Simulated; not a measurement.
Results of dielectric-dependent PBE hybrid (PAW) for rutile TiO2.

Run with plane-wave cutoff 460 eV, 6×6×8 k mesh (along the axes of the cell as run), Fermi–Dirac smearing 0.01 eV, no spin polarisation, exact-exchange fraction 0.128 as found, scalar-relativistic PAW data made under PBE.

Cell (measured lattice):

```
TiO2
1.0
    4.59400     0.00000     0.00000
    0.00000     4.59400     0.00000
    0.00000     0.00000     2.95800
Ti O
2 4
Direct
  0.00000   0.00000   0.00000
  0.50000   0.50000   0.50000
  0.30510   0.30510   0.00000
  0.80510   0.19490   0.50000
  0.19490   0.80510   0.50000
  0.69490   0.69490   0.00000
```

### Question
Predict the band gap.

### Answer

- band gap = 3.02 eV (on the SCF k mesh) (direct)

Note: cell and atoms aren't relaxed at this level (pressure 0.9 GPa).

The computed numbers hold no vibrational or temperature effects.

Cost on a shared machine: around 5 core-minutes (rough).

The program is an electronic-structure code.
